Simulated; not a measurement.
# Nudged elastic band run: H8Si2

Input:

```yaml
crystal:
  periodic: [false, false, false]
  atoms:
    - { symbol: Si, position_ang: [0.437864, -0.066015, 0.145254] }
    - { symbol: Si, position_ang: [0.413233, -0.051986, 2.499682] }
    - { symbol: H, position_ang: [-0.961904, -0.38652, 3.014188] }
    - { symbol: H, position_ang: [1.385665, -1.06909, 3.036032] }
    - { symbol: H, position_ang: [0.803058, 1.306387, 3.019696] }
    - { symbol: H, position_ang: [1.835496, 0.181886, -0.357665] }
    - { symbol: H, position_ang: [-0.465333, 1.00815, -0.398991] }
    - { symbol: H, position_ang: [-0.02988, -1.399869, -0.373541] }
    - { symbol: H, position_ang: [-3.283381, 0.368221, 0.517744] }
    - { symbol: H, position_ang: [-3.26762, 0.108836, 1.241001] }
basis:
  gaussian: { orbitals: def2-SVP }
hamiltonian:
  xc: pbe
neb:
  order_check: false
  images: 7
  f_tol: 0.03
  max_iterations: 60
  final_atoms:
    - { symbol: Si, position_ang: [-0.4290395, 0.18259745, -0.87383398] }
    - { symbol: Si, position_ang: [-0.19741887, -0.18285448, 3.34293313] }
    - { symbol: H, position_ang: [-0.65911413, -0.56645754, 4.7208071] }
    - { symbol: H, position_ang: [0.84040846, -1.16142778, 2.87077569] }
    - { symbol: H, position_ang: [0.39197196, 1.19882392, 3.37678771] }
    - { symbol: H, position_ang: [0.53497212, 0.85721376, 0.06292936] }
    - { symbol: H, position_ang: [-0.03977285, 0.48789811, -2.29385928] }
    - { symbol: H, position_ang: [-0.38600287, -1.30284166, -0.65029159] }
    - { symbol: H, position_ang: [-1.8192242, 0.69136073, -0.61462169] }
    - { symbol: H, position_ang: [-1.36958211, -0.20431251, 2.40177354] }
  initial_path:
    images:
      - { positions_ang: [[0.437864, -0.066015, 0.145254], [0.413233, -0.051986, 2.499682], [-0.961904, -0.38652, 3.014188], [1.385665, -1.06909, 3.036032], [0.803058, 1.306387, 3.019696], [1.835496, 0.181886, -0.357665], [-0.465333, 1.00815, -0.398991], [-0.02988, -1.399869, -0.373541], [-3.283381, 0.368221, 0.517744], [-3.26762, 0.108836, 1.241001]] }
      - { positions_ang: [[0.3280612, -0.04900183, 0.10885565], [0.31028786, -0.04014979, 2.5171741], [-1.05000971, -0.39181321, 3.02500056], [1.29126868, -1.03805974, 3.04040201], [0.68034281, 1.31352485, 3.02982077], [1.72035018, 0.13595421, -0.39026141], [-0.52027935, 1.05542685, -0.41991584], [-0.19591622, -1.34628123, -0.40237399], [-2.88026824, 0.27787413, 0.52743151], [-2.81663921, 0.08252577, 1.30726666]] }
      - { positions_ang: [[0.2182584, -0.03198867, 0.07245729], [0.20734271, -0.02831358, 2.53466619], [-1.13811542, -0.39710642, 3.03581312], [1.19687237, -1.00702949, 3.04477202], [0.55762762, 1.32066269, 3.03994554], [1.60520436, 0.09002242, -0.42285783], [-0.57522569, 1.1027037, -0.44084068], [-0.36195244, -1.29269346, -0.43120698], [-2.47715548, 0.18752727, 0.53711901], [-2.36565843, 0.05621553, 1.37353231]] }
      - { positions_ang: [[0.1084556, -0.0149755, 0.03605894], [0.10439757, -0.01647738, 2.55215829], [-1.22622113, -0.40239962, 3.04662567], [1.10247605, -0.97599923, 3.04914203], [0.43491243, 1.32780054, 3.05007031], [1.49005854, 0.04409064, -0.45545424], [-0.63017204, 1.14998055, -0.46176552], [-0.52798867, -1.2391057, -0.46003997], [-2.07404272, 0.0971804, 0.54680652], [-1.91467764, 0.0299053, 1.43979797]] }
      - { positions_ang: [[-0.0013472, 0.00203766, -0.00033941], [0.00145243, -0.00464117, 2.56965039], [-1.31432683, -0.40769283, 3.05743823], [1.00807973, -0.94496897, 3.05351204], [0.31219724, 1.33493838, 3.06019508], [1.37491272, -0.00184115, -0.48805066], [-0.68511838, 1.19725741, -0.48269036], [-0.69402489, -1.18551793, -0.48887296], [-1.67092996, 0.00683353, 0.55649402], [-1.46369685, 0.00359507, 1.50606363]] }
      - { positions_ang: [[-0.10827028, 0.04717761, -0.21871305], [-0.0482654, -0.0491945, 2.76297107], [-1.15052366, -0.44738401, 3.47328045], [0.96616191, -0.99908367, 3.00782795], [0.33214092, 1.30090977, 3.13934324], [1.16492757, 0.21292258, -0.35030565], [-0.523782, 1.01991758, -0.93548259], [-0.61701938, -1.21484886, -0.52922762], [-1.70800352, 0.17796533, 0.2637151], [-1.44016817, -0.04838183, 1.72999111]] }
      - { positions_ang: [[-0.21519335, 0.09231756, -0.4370867], [-0.09798322, -0.09374783, 2.95629176], [-0.98672048, -0.48707519, 3.88912266], [0.92424409, -1.05319838, 2.96214387], [0.3520846, 1.26688115, 3.21849139], [0.95494242, 0.4276863, -0.21256065], [-0.36244562, 0.84257776, -1.38827482], [-0.54001388, -1.24417979, -0.56958227], [-1.74507708, 0.34909713, -0.02906383], [-1.41663948, -0.10035872, 1.95391859]] }
      - { positions_ang: [[-0.32211643, 0.1374575, -0.65546034], [-0.14770105, -0.13830115, 3.14961245], [-0.82291731, -0.52676636, 4.30496488], [0.88232628, -1.10731308, 2.91645978], [0.37202828, 1.23285254, 3.29763955], [0.74495727, 0.64245003, -0.07481565], [-0.20110923, 0.66523793, -1.84106705], [-0.46300837, -1.27351072, -0.60993693], [-1.78215064, 0.52022893, -0.32184276], [-1.3931108, -0.15233562, 2.17784606]] }
      - { positions_ang: [[-0.4290395, 0.18259745, -0.87383398], [-0.19741887, -0.18285448, 3.34293313], [-0.65911413, -0.56645754, 4.7208071], [0.84040846, -1.16142778, 2.87077569], [0.39197196, 1.19882392, 3.37678771], [0.53497212, 0.85721376, 0.06292936], [-0.03977285, 0.48789811, -2.29385928], [-0.38600287, -1.30284166, -0.65029159], [-1.8192242, 0.69136073, -0.61462169], [-1.36958211, -0.20431251, 2.40177354]] }
```

Command:

```bash
$ dft run input.yaml --threads 1 --pin off --max-ram 2048MiB --backend cpu --events-out ev --progress --plain --runs-dir out
```

Output, in part (warnings, iteration lines, the closing report on the highest movable image, with atoms numbered from 0):

```
NEB end point (image 0): max|allowed force component| = 3.508e-3 eV/Å (the criterion of neb.relax_end_points is 1.000e-2)
NEB end point (image 8): max|allowed force component| = 1.237e-2 eV/Å (the criterion of neb.relax_end_points is 1.000e-2)
NEB iter   1: max|band force component| = 8.230e0 eV/Å  barrier→ = 6.0798 eV  barrier← = 6.2473 eV  Δτ_max = 0.2000 Å  (210 SCF iters)
NEB iter   2: max|band force component| = 3.537e0 eV/Å  barrier→ = 3.2272 eV  barrier← = 3.3947 eV  Δτ_max = 0.2000 Å  (174 SCF iters)
NEB iter   3: max|band force component| = 1.869e0 eV/Å  barrier→ = 2.4647 eV  barrier← = 2.6322 eV  Δτ_max = 0.2000 Å  (165 SCF iters)
NEB iter   4: max|band force component| = 1.734e0 eV/Å  barrier→ = 2.9772 eV  barrier← = 3.1447 eV  Δτ_max = 0.1983 Å  (172 SCF iters)
NEB iter   5: max|band force component| = 9.529e-1 eV/Å  barrier→ = 3.1929 eV  barrier← = 3.3604 eV  Δτ_max = 0.2000 Å  (174 SCF iters)
NEB iter   6: max|band force component| = 2.264e0 eV/Å  barrier→ = 2.8097 eV  barrier← = 2.9772 eV  Δτ_max = 0.0996 Å  (174 SCF iters)
NEB iter   7: max|band force component| = 1.312e0 eV/Å  barrier→ = 2.5496 eV  barrier← = 2.7171 eV  Δτ_max = 0.1995 Å  (164 SCF iters)
NEB iter   8: max|band force component| = 2.582e0 eV/Å  barrier→ = 2.2515 eV  barrier← = 2.4190 eV  Δτ_max = 0.0994 Å  (164 SCF iters)
NEB iter   9: max|band force component| = 8.785e-1 eV/Å  barrier→ = 1.8616 eV  barrier← = 2.0291 eV  Δτ_max = 0.1890 Å  (162 SCF iters)
NEB iter  10: max|band force component| = 5.700e-1 eV/Å  barrier→ = 1.9436 eV  barrier← = 2.1111 eV  Δτ_max = 0.1992 Å  (161 SCF iters)
NEB iter  11: max|band force component| = 1.710e0 eV/Å  barrier→ = 1.8220 eV  barrier← = 1.9895 eV  CI = image 3  Δτ_max = 0.1997 Å  (163 SCF iters)
NEB iter  12: max|band force component| = 1.186e0 eV/Å  barrier→ = 1.9508 eV  barrier← = 2.1183 eV  CI = image 4  Δτ_max = 0.1950 Å  (164 SCF iters)
NEB iter  13: max|band force component| = 1.706e0 eV/Å  barrier→ = 1.9040 eV  barrier← = 2.0715 eV  CI = image 4  Δτ_max = 0.2000 Å  (162 SCF iters)
NEB iter  14: max|band force component| = 2.385e0 eV/Å  barrier→ = 2.3771 eV  barrier← = 2.5446 eV  CI = image 4  Δτ_max = 0.1970 Å  (167 SCF iters)
NEB iter  15: max|band force component| = 2.601e0 eV/Å  barrier→ = 2.6873 eV  barrier← = 2.8548 eV  CI = image 4  Δτ_max = 0.2000 Å  (166 SCF iters)
NEB iter  16: max|band force component| = 2.119e0 eV/Å  barrier→ = 2.8265 eV  barrier← = 2.9940 eV  CI = image 4  Δτ_max = 0.2000 Å  (166 SCF iters)
NEB iter  17: max|band force component| = 1.898e0 eV/Å  barrier→ = 2.8254 eV  barrier← = 2.9929 eV  CI = image 4  Δτ_max = 0.2000 Å  (166 SCF iters)
NEB iter  18: max|band force component| = 1.178e0 eV/Å  barrier→ = 2.9043 eV  barrier← = 3.0718 eV  CI = image 4  Δτ_max = 0.2000 Å  (165 SCF iters)
NEB iter  19: max|band force component| = 5.956e-1 eV/Å  barrier→ = 2.9329 eV  barrier← = 3.1004 eV  CI = image 4  Δτ_max = 0.2000 Å  (169 SCF iters)
NEB iter  20: max|band force component| = 3.966e-1 eV/Å  barrier→ = 2.8640 eV  barrier← = 3.0315 eV  CI = image 4  Δτ_max = 0.2000 Å  (167 SCF iters)
NEB iter  21: max|band force component| = 3.719e-1 eV/Å  barrier→ = 2.8279 eV  barrier← = 2.9954 eV  CI = image 4  Δτ_max = 0.1012 Å  (167 SCF iters)
NEB iter  22: max|band force component| = 3.243e-1 eV/Å  barrier→ = 2.7993 eV  barrier← = 2.9668 eV  CI = image 4  Δτ_max = 0.1008 Å  (169 SCF iters)
NEB iter  23: max|band force component| = 2.213e-1 eV/Å  barrier→ = 2.7826 eV  barrier← = 2.9501 eV  CI = image 4  Δτ_max = 0.1286 Å  (170 SCF iters)
NEB iter  24: max|band force component| = 9.257e-2 eV/Å  barrier→ = 2.7738 eV  barrier← = 2.9413 eV  CI = image 4  Δτ_max = 0.0808 Å  (171 SCF iters)
NEB iter  25: max|band force component| = 9.586e-2 eV/Å  barrier→ = 2.7683 eV  barrier← = 2.9358 eV  CI = image 4  Δτ_max = 0.0406 Å  (167 SCF iters)
NEB iter  26: max|band force component| = 4.674e-2 eV/Å  barrier→ = 2.7660 eV  barrier← = 2.9335 eV  CI = image 4  Δτ_max = 0.0809 Å  (170 SCF iters)
NEB iter  27: max|band force component| = 3.980e-2 eV/Å  barrier→ = 2.7630 eV  barrier← = 2.9305 eV  CI = image 4  Δτ_max = 0.0406 Å  (169 SCF iters)
NEB iter  28: max|band force component| = 4.981e-2 eV/Å  barrier→ = 2.7613 eV  barrier← = 2.9288 eV  CI = image 4  Δτ_max = 0.0405 Å  (170 SCF iters)
NEB iter  29: max|band force component| = 5.878e-2 eV/Å  barrier→ = 2.7601 eV  barrier← = 2.9276 eV  CI = image 4  Δτ_max = 0.0405 Å  (170 SCF iters)
NEB iter  30: max|band force component| = 6.630e-2 eV/Å  barrier→ = 2.7594 eV  barrier← = 2.9269 eV  CI = image 4  Δτ_max = 0.0808 Å  (158 SCF iters)
NEB iter  31: max|band force component| = 5.839e-2 eV/Å  barrier→ = 2.7587 eV  barrier← = 2.9263 eV  CI = image 4  Δτ_max = 0.1461 Å  (164 SCF iters)
NEB iter  32: max|band force component| = 2.562e-2 eV/Å  barrier→ = 2.7583 eV  barrier← = 2.9258 eV  CI = image 4  Δτ_max = 0.0000 Å  (323 SCF iters)
Total energy: -15867.68005981 eV, -583.1264866980 hartree
Atom 0 at    -0.301081     0.060493    -0.007073 Å, force    -0.002934     0.012139    -0.000995 eV/Å
Atom 1 at    -0.091363    -0.052299     2.660827 Å, force    -0.003300     0.001753     0.002455 eV/Å
Atom 2 at    -1.117192    -0.241013     3.756885 Å, force     0.000735     0.001845    -0.000823 eV/Å
Atom 3 at     0.883340    -1.197559     2.679019 Å, force     0.000791    -0.001869     0.001352 eV/Å
Atom 4 at     0.634316     1.247967     2.872632 Å, force     0.001474     0.001719    -0.001271 eV/Å
Atom 5 at     1.207860     0.213488     0.305403 Å, force    -0.003113    -0.003813    -0.001402 eV/Å
Atom 6 at    -0.576388     1.304464    -0.820561 Å, force    -0.000241    -0.006936     0.011524 eV/Å
Atom 7 at    -0.397559    -1.312917    -0.613192 Å, force     0.002039    -0.004609    -0.007439 eV/Å
Atom 8 at    -2.011926    -0.014749     0.271000 Å, force     0.002454    -0.002928    -0.001496 eV/Å
Atom 9 at    -1.362809    -0.007875     1.238461 Å, force     0.002095     0.002700    -0.001905 eV/Å
Dipole moment:    -0.054683    -0.006333     0.028055 e Å
```

It converged. Neighbouring images differ by up to 1.9 eV, so the band resolves the path poorly. A vibrational analysis at the climbing image gives one clearly imaginary mode, 1530i cm⁻¹: a first-order saddle point. The orbitals stay closed-shell, which can raise the energy where a bond breaks towards radicals; this wasn't checked here.

Final band (atoms are numbered from 1 in the order of the input):

```
image  path coordinate (Å)  energy (eV)  Si1–Si2 (Å)  H9–H10 (Å)  Si1–H9 (Å)
    0                 0.00         0.00         2.35        0.77        3.76
    1                 0.85         0.00         2.36        0.77        3.41
    2                 1.70         0.12         2.36        0.77        2.84
    3                 2.55         0.82         2.41        0.79        2.28
    4                 3.40         2.76         2.68        1.17        1.73
    5                 4.35         0.81         3.19        1.70        1.52
    6                 5.30        -0.02         3.70        2.11        1.50
    7                 6.26        -0.16         4.12        2.78        1.50
    8                 7.21        -0.17         4.24        3.18        1.50
```

Run time: 6.6 min on 1 thread of Arm Neoverse V1, with other jobs on the host, peak memory 0.16 GiB.
